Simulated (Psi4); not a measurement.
# triplet CH6N2 at 3 levels

Aim: a comparison of 3 runs (UHF/3-21G, UB3LYP/6-31G*, UHSE06/cc-pVDZ) of triplet CH6N2. 

Program for the calculation: Psi4 1.11.

1 further run of the same task is left out (set aside as unsound or not needed).

## Step 1: The system as given

The species is CH6N2 (9 atoms), meant as a triplet with charge 0. SMILES of the parent species: `CNN`. The coordinates come from a PBE0-D4/def2-TZVP relaxation. This is one conformer, not always the lowest. That shape belongs to the parent species and isn't relaxed for this state.

Bond lengths: C1–N2 1.445 Å, N2–N3 1.412 Å, C1–H4 1.102 Å, C1–H5 1.093 Å, C1–H6 1.091 Å, N2–H7 1.015 Å, N3–H8 1.017 Å, N3–H9 1.011 Å. Some angles: C1–N2–N3 110.6°, C1–N2–H7 109.7°, N3–N2–H7 111.5°, N2–C1–H4 114.0°, N2–C1–H5 108.8°, N2–C1–H6 109.0°, N2–N3–H8 112.5°, N2–N3–H9 108.7°, H4–C1–H5 108.3°, H4–C1–H6 107.9°.

## Step 2: The energy at UHF/3-21G (run 1)

The input, ch6n2.xyz:

```xyz
9
CH6N2
C     -0.632300     0.772800    -0.416900
N      0.617000     0.174400    -0.007000
N      0.386900    -0.878100     0.905200
H     -1.339400     0.063700    -0.877000
H     -0.423200     1.566400    -1.138500
H     -1.118900     1.213000     0.454700
H      1.126500    -0.146800    -0.824300
H      0.164900    -1.755100     0.439600
H      1.218500    -1.010300     1.464200
```

The input, ch6n2.py:

```python
import psi4

psi4.set_memory(1600000000)
psi4.set_num_threads(1)
psi4.core.set_output_file('output.dat', False)

with open('ch6n2.xyz') as f:
    atoms = ''.join(f.readlines()[2:])
geom = psi4.geometry('0 3\n' + atoms + 'symmetry c1\nno_reorient\nno_com')

psi4.set_options({
    'basis': '3-21G',
    'reference': 'uhf',
    'puream': True,
    'e_convergence': 1e-09,
    'd_convergence': 1e-08,
    'scf_type': 'pk',
    'maxiter': 100,
})

e, wfn = psi4.energy('hf', return_wfn=True)
psi4.oeprop(wfn, 'DIPOLE', 'MULLIKEN_CHARGES', 'MAYER_INDICES', title='HF')
print(f'hf energy: {e:.10f} Eh')
```

Run with:

```sh
$ python ch6n2.py
```

output.dat:

```text
[...]
  Running in c1 symmetry.
[...]
  Nuclear repulsion =   84.563479744097521
[...]
  Multiplicity = 3
[...]
  Nalpha       = 14
  Nbeta        = 12
[...]
    Number of basis functions: 39
[...]
   @UHF iter   1:  -148.99374443242016   -2.94288e-01   7.65059e-03 ADIIS/DIIS
[...]
   @UHF iter  20:  -149.09682549874566   -1.81899e-12   9.00727e-09 DIIS
[...]
   @S^2 Observed:                2.013393372E+00
[...]
    Orbital Energies [Eh]
    ---------------------
    Alpha Occupied:
       1A    -15.611414     2A    -15.515656     3A    -11.213557
       4A     -1.376838     5A     -1.108587     6A     -0.932378
       7A     -0.782720     8A     -0.730692     9A     -0.672624
      10A     -0.603053    11A     -0.555287    12A     -0.521762
      13A     -0.433121    14A     -0.050528
    Alpha Virtual:
      15A      0.257612    16A      0.286669    17A      0.317978
      18A      0.329660    19A      0.345408    20A      0.365925
      21A      0.429397    22A      0.931545    23A      0.941247
      24A      0.958047    25A      1.151414    26A      1.192250
[...]
  @UHF Final Energy:  -149.09682549874566
   => Energetics <=
    Nuclear Repulsion Energy =             84.5634797440975206
    One-Electron Energy =                -368.1258040553129831
    Two-Electron Energy =                 134.4654988124697752
    Total Energy =                       -149.0968254987456589
  UHF NO Occupations:
  HONO-2 :   12  A 1.9971901
  HONO-1 :   13  A 1.0000000
[...]
 Multipole Moments:
 ------------------------------------------------------------------------------------
     Multipole            Electronic (a.u.)      Nuclear  (a.u.)        Total (a.u.)
 ------------------------------------------------------------------------------------
 L = 1.  Multiply by 2.5417464519 to convert [e a0] to [Debye]
 Dipole X            :         -6.0247542            5.4082072           -0.6165470
 Dipole Y            :          0.6982015           -0.6768999            0.0213016
 Dipole Z            :         -5.5716917            6.2449779            0.6732862
 Magnitude           :                                                    0.9131803
[...]
  Mulliken Charges: (a.u.)
   Center  Symbol    Alpha    Beta     Spin     Total
       1     C     3.14839  3.25344 -0.10505 -0.40183
       2     N     4.08355  2.99582  1.08773 -0.07937
       3     N     3.74863  3.85232 -0.10369 -0.60095
       4     H     0.42112  0.33138  0.08974  0.24751
       5     H     0.39662  0.37098  0.02564  0.23239
       6     H     0.38611  0.37084  0.01526  0.24305
       7     H     1.08148  0.21444  0.86704 -0.29593
       8     H     0.39231  0.28886  0.10346  0.31883
       9     H     0.34179  0.32192  0.01987  0.33629
   Total alpha = 14.00000, Total beta = 12.00000, Total charge = -0.00000
[...]
```

Standard output:

```text
hf energy: -149.0968254987 Eh
```

It took 2.5 s on 1 thread of AMD EPYC 7R43 (Zen 3), shared host; peak memory 0.18 GiB.

## Step 3: Energy and gradient at UB3LYP/6-31G(d) (Cartesian functions) (run 2)

The input, ch6n2.dat:

```
memory 1.6 GB

molecule {
  0 3
  C     -1.19487383     1.46038035    -0.78782682
  N      1.16596102     0.32956824    -0.01322808
  N      0.73113504    -1.65936851     1.71058009
  H     -2.53109917     0.12037555    -1.65728981
  H     -0.79973210     2.96006700    -2.15145319
  H     -2.11441456     2.29223779     0.85925847
  H      2.12877648    -0.27741180    -1.55770124
  H      0.31161584    -3.31665832     0.83072360
  H      2.30263128    -1.90919030     2.76693699
  units bohr
  symmetry c1
  no_reorient
  no_com
}

set {
  basis 6-31G*
  reference uks
  puream false
  e_convergence 1e-09
  d_convergence 1e-08
  scf_type pk
  dft_radial_points 99
  dft_spherical_points 590
  maxiter 100
}

e_tot, wfn = gradient('b3lyp', return_wfn=True)
oeprop(wfn, 'DIPOLE', 'MAYER_INDICES', 'WIBERG_LOWDIN_INDICES', title='B3LYP')
```

Run with:

```sh
$ psi4 -n 1 ch6n2.dat ch6n2.out
```

ch6n2.out, cut to the lines that bear on the results:

```text
[...]
  Running in c1 symmetry.
[...]
  Nuclear repulsion =   84.563479771098315
[...]
  Multiplicity = 3
[...]
  Nalpha       = 14
  Nbeta        = 12
[...]
    Number of basis functions: 57
[...]
   @UKS iter   1:  -150.56708172731581    1.57157e-01   1.40369e-02 DIIS/ADIIS
[...]
   @UKS iter  18:  -150.92282064661214   -5.68434e-13   4.34539e-09 DIIS
[...]
   @S^2 Observed:                2.003587257E+00
[...]
  @UKS Final Energy:  -150.92282064661214
   => Energetics <=
    Nuclear Repulsion Energy =             84.5634797710983150
    One-Electron Energy =                -369.5552862774775349
    Two-Electron Energy =                 151.3790581546884084
    DFT Exchange-Correlation Energy =     -17.3100722949213051
    Empirical Dispersion Energy =           0.0000000000000000
    VV10 Nonlocal Energy =                  0.0000000000000000
    Total Energy =                       -150.9228206466121378
[...]
  -Total Gradient:
     Atom            X                  Y                   Z
    ------   -----------------  -----------------  -----------------
       1        0.006227151189    -0.018179652412    -0.010462662813
       2        0.087515296924     0.022059219143    -0.065804550908
       3       -0.006569299086    -0.072689410063    -0.022385730611
       4       -0.006938068767     0.008972460426    -0.000381680664
       5       -0.006507728140    -0.001668000198     0.008242156032
       6        0.000606688427     0.002409986631    -0.001919936728
       7       -0.065760689531     0.022867704167     0.056298247691
       8        0.020562998380     0.032208307556     0.037125596555
       9       -0.029135855110     0.004019153930    -0.000711671787
[...]
 Multipole Moments:
 ------------------------------------------------------------------------------------
     Multipole            Electronic (a.u.)      Nuclear  (a.u.)        Total (a.u.)
 ------------------------------------------------------------------------------------
 L = 1.  Multiply by 2.5417464519 to convert [e a0] to [Debye]
 Dipole X            :         -5.7275351            5.4082072           -0.3193279
 Dipole Y            :          1.1069438           -0.6768999            0.4300440
 Dipole Z            :         -6.0881370            6.2449780            0.1568409
 Magnitude           :                                                    0.5581283
[...]
```

Wall time 43 s (1 thread of AMD EPYC 7R43 (Zen 3), shared host); peak memory 1 GiB.

## Step 4: Energy and gradient at UHSE06/cc-pVDZ (run 3)

The input, calc.dat:

```
memory 1600 mb

molecule system {
  0 3
  C     -0.632300     0.772800    -0.416900
  N      0.617000     0.174400    -0.007000
  N      0.386900    -0.878100     0.905200
  H     -1.339400     0.063700    -0.877000
  H     -0.423200     1.566400    -1.138500
  H     -1.118900     1.213000     0.454700
  H      1.126500    -0.146800    -0.824300
  H      0.164900    -1.755100     0.439600
  H      1.218500    -1.010300     1.464200
  symmetry c1
  no_reorient
  no_com
}

set {
  basis                cc-pVDZ
  reference            uks
  puream               true
  e_convergence        1e-09
  d_convergence        1e-08
  scf_type             pk
  dft_radial_points    99
  dft_spherical_points 590
  maxiter              100
}

E, wfn = gradient('hse06', return_wfn=True)
oeprop(wfn, 'WIBERG_LOWDIN_INDICES', 'DIPOLE', 'QUADRUPOLE')
```

Run with:

```sh
$ psi4 -n 1 calc.dat calc.out
```

calc.out, cut to the lines that bear on the results:

```text
[...]
  Running in c1 symmetry.
[...]
  Nuclear repulsion =   84.563479744097521
[...]
  Multiplicity = 3
[...]
  Nalpha       = 14
  Nbeta        = 12
[...]
    Number of basis functions: 72
[...]
   @UKS iter   1:  -150.51154560559539    7.78153e-02   9.58375e-03 ADIIS/DIIS
[...]
   @UKS iter  17:  -150.78465670880752   -9.15179e-12   5.51776e-09 DIIS
[...]
   @S^2 Observed:                2.004494296E+00
[...]
  @UKS Final Energy:  -150.78465670880752
   => Energetics <=
    Nuclear Repulsion Energy =             84.5634797440975206
    One-Electron Energy =                -369.3875386327987940
    Two-Electron Energy =                 150.5559727563520198
    DFT Exchange-Correlation Energy =     -16.5165705764582356
    Empirical Dispersion Energy =           0.0000000000000000
    VV10 Nonlocal Energy =                  0.0000000000000000
    Total Energy =                       -150.7846567088075176
[...]
  -Total Gradient:
     Atom            X                  Y                   Z
    ------   -----------------  -----------------  -----------------
       1       -0.006975748729    -0.021356510005    -0.015350414496
       2        0.097044160677     0.038425704381    -0.057261894820
       3       -0.001657032080    -0.069487419359    -0.022145177892
       4       -0.006164968753     0.012945661852     0.001490185377
       5       -0.006701196486    -0.003536878745     0.010109966546
       6        0.002691219762     0.001412407081    -0.006136357751
       7       -0.064491516309     0.016704114915     0.056131327381
       8        0.010431826414     0.020039435874     0.031040840475
       9       -0.024165260051     0.004859779996     0.002131370977
[...]
 Multipole Moments:
 ------------------------------------------------------------------------------------
[...]
```

Wall time 2.1 min (1 thread of AMD EPYC 7R43 (Zen 3), shared host); peak memory 0.82 GiB.

## Step 5: The series

| run | level | task | Cartesian functions | energy (Eh) | dipole moment (D) | HOMO energy (eV) | ⟨S²⟩ | wall time |
| --- | --- | --- | --- | --- | --- | --- | --- | --- |
| 1 | UHF/3-21G | energy | no | -149.096825 | 2.32 | -1.37 | 2.013 | 2.5 s |
| 2 | UB3LYP/6-31G* (Cartesian functions) | gradient | yes | -150.922821 | 1.42 | -0.02 | 2.004 | 43 s |
| 3 | UHSE06/cc-pVDZ | gradient | no | -150.784657 | 1.91 | -0.39 | 2.004 | 2.1 min |

## Step 6: Results

| quantity | value |
| --- | --- |
| run 3: total energy | -150.78466 Eh |
| run 3: dipole moment | 1.91 D |
| run 3: HOMO energy (highest over α and β) | -0.39 eV |
| run 3: ⟨S²⟩ | 2.004 |
| run 3: largest force on an atom | 6.122 eV/Å |

What this shows: The dipole moment (its size) runs from 1.42 D (UB3LYP/6-31G*) to 2.32 D (UHF/3-21G). The two ends differ in method and basis. Totals of different functionals can't be ranked against each other. All runs together took 2.8 min, the longest 2.1 min.
